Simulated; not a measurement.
Input file for the program: U-wB97X-V/def2-TZVPP on O3 (SMILES O=[O+][O-]), 2S+1 = 3, a spin state set in the input, which need not be the lowest.

Input:
```yaml
crystal:
  periodic: [false, false, false]
  atoms:
    - {symbol: O, position_ang: [-1.16572110, -0.21006829, 0.00000000]}
    - {symbol: O, position_ang: [-0.00828840, 0.36734528, 0.00000000]}
    - {symbol: O, position_ang: [1.17400950, -0.15727700, 0.00000000]}
basis:
  gaussian:
    orbitals: def2-TZVPP
hamiltonian:
  xc: {name: wB97X-V}
magnetization: {spin_polarized: true, initial_magnetization: 2}
```

The log:

```
WARN dft: RAYON_NUM_THREADS=2 ignored (pool sized by the plan → 2); use --threads N
Functional definition: wB97X-V
integrals: 0.02 GiB planned
453 factors; their error is unknown
integrals: 0.06 GiB planned
81 factors; integrals over basis functions are off by at most 7.0e-5 eV
mean field: 0.35 GiB planned
mean field evaluation 1: about -6130.5481 eV, gradient 2.9e1 eV
mean field evaluation 2: about -6128.3308 eV, gradient 4.2e1 eV
mean field evaluation 4: about -6133.1193 eV, gradient 6.4e-1 eV
mean field evaluation 8: about -6133.1409 eV, gradient 2.6e-2 eV
mean field evaluation 16: about -6133.1410 eV, gradient 4.3e-5 eV
mean field evaluation 32: about -6133.1615 eV, gradient 2.6e-5 eV
mean field evaluation 64: about -6132.9507 eV, gradient 5.8e0 eV
mean field -6133.16145299 eV, -225.3895261912 hartree, gradient 2.7e-6 eV, S^2 2.013504; 6 other end points of the search recorded, 0 dependent functions left out
reference -6133.16145230 eV, -225.3895261659 hartree; 13, 11 occupied and 80, 82 virtual orbitals, 453 factors
Total energy: -6133.16145230 eV, -225.3895261659 hartree
```

Self-consistency was reached.

Cost: very roughly 17 core-seconds.
